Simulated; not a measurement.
# O2S: active-space calculation

Aim: an active-space calculation, for O2S, run from a script.

Program: an electronic-structure code through its Python package. Level of theory: SC-NEVPT2/def2-SVP. These are calculated values, not measurements.

## 1. The structure

Bond lengths: O1–S2 1.434 Å, S2–O3 1.434 Å. Angles: O1–S2–O3 116.4°.

The script holds or builds the structure itself.

## 2. Script

File cas_o2s.py:

```python
"""Active-space calculation on O2S."""

import dft
from ase import Atoms

atoms = Atoms(["O", "S", "O"], positions=[
    (-0.97025, 0.62965, -0.45905),
    (0.28003, 0.37141, 0.19409),
    (0.69022, -1.00106, 0.26496),
])
geometry = dft.Crystal.molecule_from_ase(atoms)

model = geometry.calculation().basis(gaussian="def2-SVP").correlation(active_electrons=4, active_orbitals=4)
for method in ["sc_nevpt2"]:
    r = (model if method is None else model.correlation(method)).run(threads=1, pin="off").report
    space = r["configurations"]
    state = space["states"][0]
    print(method or "casscf", f"total {r['free_energy_ev'] / 27.211386246:.6f} Ha, active-space state {state['energy']['hartree']:.6f} Ha, mean field {r['reference_energy_ev'] / 27.211386246:.6f} Ha")
    print("  determinants", state["n_determinants"], " natural occupations", [round(n, 3) for n in space["natural_occupations"]])
print("effectively unpaired electrons, sum of min(n, 2 - n):", round(sum(min(n, 2 - n) for n in space["natural_occupations"]), 3))
```

## 3. The calls as engine input

The engine receives this input:

```yaml
crystal:
  periodic: [false, false, false]
  atoms:
    - { symbol: O, position_ang: [-0.97025, 0.62965, -0.45905] }
    - { symbol: S, position_ang: [0.28003, 0.37141, 0.19409] }
    - { symbol: O, position_ang: [0.69022, -1.00106, 0.26496] }
basis:
  gaussian:
    orbitals: def2-SVP
correlation:
  method: sc_nevpt2
  active_space:
    window:
      electrons: 4
      orbitals: 4
```

## 4. The run

Started as:

```
> python cas_o2s.py
```

What it wrote:

```text
sc_nevpt2 total -547.413749 Ha, active-space state -546.993371 Ha, mean field -546.925677 Ha
  determinants 20  natural occupations [1.975, 1.94, 0.06, 0.025]
effectively unpaired electrons, sum of min(n, 2 - n): 0.169
```

Wall time 1.6 s (1 thread of Arm Neoverse V2, shared host); peak memory 0.16 GiB.

## 5. Size and end state of the run

From the engine's report, whether the script printed it or not:

| item | value |
| --- | --- |
| SCF cycles in all | 12 |
| orbitals | 46 |
| total energy (eV) | -14895.88696 |

## 6. Results

| quantity | value |
| --- | --- |
| total energy | -14895.8870 eV |
| natural occupations | 1.975, 1.94, 0.06, 0.025 |

What this shows: The natural occupations stay near whole numbers, so one determinant describes the state well. The geometry is a force-field or estimated start, not a minimum of this method, and the basis set is short of its limit. The active space starts as a window about the frontier orbitals and is then optimised, not chosen by chemistry.
